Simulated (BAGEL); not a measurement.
**UHF/STO-3G (density fitting with qzvpp-jkfit) run of C2H2NO2 (SMILES NC(=O)[C]=O)**

What is the vertical ionisation energy of C2H2NO2 at UHF/STO-3G (density fitting with qzvpp-jkfit)? 

The calculation is run with BAGEL 1.2.2.

3 further runs of the same task are left out: 1 that didn't finish, 2 set aside as unsound or not needed.

## 1. The structure to begin with

The species is C2H2NO2 (7 atoms), meant as a doublet with charge 0. SMILES: `NC(=O)[C]=O`. Geometry: relaxed at GFN2-xTB. This is one conformer, not always the lowest.

Bond lengths: N1–C2 1.370 Å, C2–O3 1.242 Å, C2–C4 1.384 Å, C4–O5 1.169 Å, N1–H6 1.007 Å, N1–H7 1.005 Å. Angles: N1–C2–O3 125.3°, N1–C2–C4 121.6°, O3–C2–C4 112.8°, C2–C4–O5 161.9°, C2–N1–H6 115.4°, C2–N1–H7 120.0°, H6–N1–H7 117.5°.

## 2. The energy at UHF/STO-3G (density fitting with qzvpp-jkfit)

hf.json reads:

```json
{ "bagel" : [

{
  "title" : "molecule",
  "basis" : "sto-3g",
  "df_basis" : "qzvpp-jkfit",
  "angstrom" : "true",
  "geometry" : [
    { "atom" : "N", "xyz" : [    0.104160,    0.863540,    0.707970 ] },
    { "atom" : "C", "xyz" : [    0.305640,   -0.280450,   -0.019210 ] },
    { "atom" : "O", "xyz" : [    1.242800,   -1.078610,    0.143220 ] },
    { "atom" : "C", "xyz" : [   -0.473410,   -0.584330,   -1.122190 ] },
    { "atom" : "O", "xyz" : [   -1.039700,   -1.181480,   -1.951840 ] },
    { "atom" : "H", "xyz" : [    0.652660,    0.943980,    1.548430 ] },
    { "atom" : "H", "xyz" : [   -0.792150,    1.317340,    0.693630 ] }
  ]
},
{
  "title" : "uhf",
  "nopen" : 1
},
{
  "title" : "print",
  "file" : "orbitals.molden",
  "orbitals" : "true"
}

]}
```

On the command line:

```console
BAGEL_NUM_THREADS=1 BAGEL hf.json > hf.out
```

Output, shortened:

```text
* using 1 threads per process

  ===============================================================
  ===============================================================

  *** Geometry ***

  { "atom" : "N", "xyz" : [      0.196834,      1.631854,      1.337869 ] },
  { "atom" : "C", "xyz" : [      0.577576,     -0.529974,     -0.036302 ] },
  { "atom" : "O", "xyz" : [      2.348552,     -2.038277,      0.270647 ] },
  { "atom" : "C", "xyz" : [     -0.894615,     -1.104224,     -2.120632 ] },
  { "atom" : "O", "xyz" : [     -1.964748,     -2.232674,     -3.688443 ] },
  { "atom" : "H", "xyz" : [      1.233349,      1.783864,      2.926109 ] },
  { "atom" : "H", "xyz" : [     -1.496947,      2.489412,      1.310771 ] },

  Number of auxiliary basis functions:      417

  Since a DF basis is specified, we compute 2- and 3-index integrals:
    o Being stored without compression. Storage requirement is 0.002 GB

  Number of basis functions:       27
  Number of electrons      :       37

    * METHOD: MOLECULE                             0.12

  *** Open-shell HF ***

  === Nuclear Repulsion ===
   153.2160426451

      * DIIS with orbital gradients will be used.

  === UHF iteration (sto-3g) ===
      0       -277.01289200          0.06246833           0.02
      1       -277.10314754          0.05779243           0.02
      2       -277.18436586          0.03823102           0.02
      3       -277.25608147          0.00359210           0.02
      4       -277.26180758          0.00283121           0.02
      5       -277.26576096          0.00212144           0.02
      6       -277.27149533          0.00161168           0.02
      7       -277.27467456          0.00102850           0.02
      8       -277.27605844          0.00038188           0.02
      9       -277.27614423          0.00029532           0.02
     10       -277.27622945          0.00018790           0.02
     11       -277.27632423          0.00012795           0.02
     12       -277.27645313          0.00007600           0.02
     13       -277.27653619          0.00006362           0.02
     14       -277.27666008          0.00005910           0.02
     15       -277.27675952          0.00006071           0.02
     16       -277.27668023          0.00006574           0.02
     17       -277.27678722          0.00006435           0.02
     18       -277.27682700          0.00005787           0.02
     19       -277.27683379          0.00005802           0.02
     20       -277.27683744          0.00005944           0.02
     21       -277.27688175          0.00006104           0.02
     22       -277.27677832          0.00006225           0.02
     23       -277.27713718          0.00013526           0.02
     24       -277.27713715          0.00013388           0.02
     25       -277.27712536          0.00010959           0.02
     26       -277.27708267          0.00005410           0.02
[... 12 lines of this table left out ...]
     39       -277.27715665          0.00000021           0.02
     40       -277.27715665          0.00000018           0.02
     41       -277.27715665          0.00000015           0.02
     42       -277.27715665          0.00000013           0.02
     43       -277.27715665          0.00000009           0.02
     44       -277.27715665          0.00000005           0.02
     45       -277.27715665          0.00000004           0.02
     46       -277.27715665          0.00000004           0.02
     47       -277.27715665          0.00000002           0.02
     48       -277.27715665          0.00000001           0.02
     49       -277.27715665          0.00000001           0.02
     50       -277.27715665          0.00000001           0.02
     51       -277.27715665          0.00000001           0.02
    * SCF iteration converged.

    * S^2 (UHF) is 1.0649

    * Permanent dipole moment:
           (    0.432180,    -0.645815,    -0.644032) a.u.

    * METHOD: UHF                                  1.19

    * METHOD: PRINT                                0.00

  ===============================================================
```

It took 1.4 s on 1 thread of Arm Neoverse V1, shared host; peak memory 0.081 GiB.

## 3. The singlet cation, same level

input.json reads:

```json
{ "bagel" : [

{
  "title" : "molecule",
  "basis" : "sto-3g",
  "df_basis" : "qzvpp-jkfit",
  "angstrom" : true,
  "geometry" : [
    { "atom" : "N", "xyz" : [       0.104160,       0.863540,       0.707970 ] },
    { "atom" : "C", "xyz" : [       0.305640,      -0.280450,      -0.019210 ] },
    { "atom" : "O", "xyz" : [       1.242800,      -1.078610,       0.143220 ] },
    { "atom" : "C", "xyz" : [      -0.473410,      -0.584330,      -1.122190 ] },
    { "atom" : "O", "xyz" : [      -1.039700,      -1.181480,      -1.951840 ] },
    { "atom" : "H", "xyz" : [       0.652660,       0.943980,       1.548430 ] },
    { "atom" : "H", "xyz" : [      -0.792150,       1.317340,       0.693630 ] }
  ]
},

{
  "title" : "hf",
  "charge" : 1
},

{
  "title" : "print",
  "file" : "orbitals.molden",
  "orbitals" : true
}

]}
```

On the command line:

```console
BAGEL_NUM_THREADS=1 BAGEL input.json > input.out
```

Output:

```text
* using 1 threads per process

  ===============================================================
  ===============================================================

  *** Geometry ***

  { "atom" : "N", "xyz" : [      0.196834,      1.631854,      1.337869 ] },
  { "atom" : "C", "xyz" : [      0.577576,     -0.529974,     -0.036302 ] },
  { "atom" : "O", "xyz" : [      2.348552,     -2.038277,      0.270647 ] },
  { "atom" : "C", "xyz" : [     -0.894615,     -1.104224,     -2.120632 ] },
  { "atom" : "O", "xyz" : [     -1.964748,     -2.232674,     -3.688443 ] },
  { "atom" : "H", "xyz" : [      1.233349,      1.783864,      2.926109 ] },
  { "atom" : "H", "xyz" : [     -1.496947,      2.489412,      1.310771 ] },

  Number of auxiliary basis functions:      417

  Since a DF basis is specified, we compute 2- and 3-index integrals:
    o Being stored without compression. Storage requirement is 0.002 GB

  Number of basis functions:       27
  Number of electrons      :       37

    * METHOD: MOLECULE                             0.12

  *** RHF ***

  === Nuclear Repulsion ===
   153.2160426451

      * DIIS with orbital gradients will be used.

  === RHF iteration (sto-3g) ===
      0       -276.74250231          0.04153231           0.01
      1       -276.72452815          0.04836741           0.01
      2       -277.05583217          0.00298099           0.01
      3       -277.05961063          0.00191671           0.01
      4       -277.06119221          0.00098756           0.01
      5       -277.06196690          0.00055391           0.01
      6       -277.06223265          0.00026824           0.01
      7       -277.06229505          0.00011723           0.01
      8       -277.06230044          0.00008052           0.01
      9       -277.06230285          0.00003751           0.01
     10       -277.06230381          0.00002029           0.01
     11       -277.06230398          0.00000864           0.01
     12       -277.06230402          0.00000329           0.01
     13       -277.06230403          0.00000168           0.01
     14       -277.06230403          0.00000102           0.01
     15       -277.06230403          0.00000056           0.01
     16       -277.06230403          0.00000036           0.01
     17       -277.06230403          0.00000025           0.01
     18       -277.06230403          0.00000012           0.01
     19       -277.06230403          0.00000006           0.01
     20       -277.06230403          0.00000003           0.01
     21       -277.06230403          0.00000002           0.01
     22       -277.06230403          0.00000001           0.01
    * SCF iteration converged.

    * Permanent dipole moment:
           (    1.000672,    -0.500844,     0.111923) a.u.

    * METHOD: HF                                   0.30

    * METHOD: PRINT                                0.00

  ===============================================================
```

Wall time 0.54 s (1 thread of Arm Neoverse V1, shared host); peak memory 0.081 GiB.

## 4. Results

At UHF/STO-3G (density fitting with qzvpp-jkfit):

```
                                          quantity          value
                     doublet C2H2NO2: total energy  -277.27716 Eh
                    doublet C2H2NO2: dipole moment         2.57 D
                             doublet C2H2NO2: ⟨S²⟩          1.065
                      singlet cation: total energy  -277.06230 Eh
                       singlet cation: HOMO energy      -15.63 eV
                       singlet cation: LUMO energy       -4.73 eV
                     singlet cation: HOMO–LUMO gap       10.89 eV
vertical ionisation energy (to the singlet cation)       5.846 eV
```

What this shows: Removing an electron at fixed nuclei costs 5.85 eV (135 kcal/mol). Only the singlet of the ionised species was computed; a triplet could lie lower. In a minimal basis such a difference can be off by several eV, whatever the method. ⟨S²⟩ (doublet C2H2NO2) is 1.06 where a pure doublet has 0.75: the reference is spin-contaminated.
